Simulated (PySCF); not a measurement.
All of these have the formula C3H2ClF. Computed, not measured: TDDFT B3LYP/def2-SVPD, vertical, gas phase, core orbitals frozen in the response (PySCF 2.14.0, density-fitted response routines). Geometries: PBE0-D3(BJ)/def2-SVP; one conformer of each isolated species. Triplets are in the Tamm–Dancoff approximation.

A. `FC1=C[C@H]1Cl`
B. `F[C@@H]1C=C1Cl`
C. `C=C=C(F)Cl`
D. `C1C(Cl)=C1F`

Lowest singlet levels (six at most, fewer where fewer were computed) with oscillator strengths:

1. 202 nm (f 0.004); 186 nm (f 0.083); 180 nm (f 0.002); 177 nm (f 0.026); 166 nm (f 0.075); 159 nm (f 0.012); T1 4.60 eV
2. 213 nm (f 0.000); 191 nm (f 0.001); 190 nm (f 0.102); 171 nm (f 0.001); 170 nm (f 0.029); 165 nm (f 0.057); T1 4.41 eV
3. 197 nm (f 0.003); 186 nm (f 0.000); 179 nm (f 0.076); 174 nm (f 0.006); 172 nm (f 0.013); 166 nm (f 0.002); T1 4.77 eV
4. 285 nm (f 0.000); 191 nm (f 0.000); 188 nm (f 0.000); 186 nm (f 0.000); 184 nm (f 0.001); 173 nm (f 0.417); T1 3.96 eV

Question: Match each spectrum to its molecule.

Answer: 1 = B, 2 = D, 3 = A, 4 = C.
- A: S1 at 6.30 eV, HOMO→LUMO (54%), HOMO-1→LUMO (44%); Löwdin shares by element: HOMO carbon 46%, chlorine 43%; LUMO carbon 68% or more, hydrogen 10% or more, fluorine 9%; HOMO -8.03 and LUMO -0.63 eV.
- B: S1 at 6.13 eV, HOMO-1→LUMO (81%), HOMO→LUMO (18%); Löwdin shares by element: HOMO carbon 60%, chlorine 28%; LUMO carbon 71% or more, chlorine 14%, hydrogen 8% or more; HOMO -8.02 and LUMO -0.88 eV.
- C: S1 at 4.34 eV, HOMO→LUMO (99%); Löwdin shares by element: HOMO carbon 56% or more, chlorine 22%, fluorine 9%; LUMO carbon 71%, chlorine 15%; HOMO -7.25 and LUMO -1.48 eV; point group Cs, 4 of its 6 listed states under f = 0.0005.
- D: S1 at 5.82 eV, HOMO→LUMO (98%); Löwdin shares by element: HOMO carbon 61%, chlorine 19% (atoms not listed hold the other 20%); LUMO carbon 51%, chlorine 36%; HOMO -7.06 and LUMO -0.13 eV; point group Cs, 1 of its 6 listed states under f = 0.0005.

Run times: 4 timed runs behind this (TDDFT B3LYP/def2-SVPD; inputs of 7 atoms) took 9.8 to 50 s of wall time each, on one thread (processor not recorded).
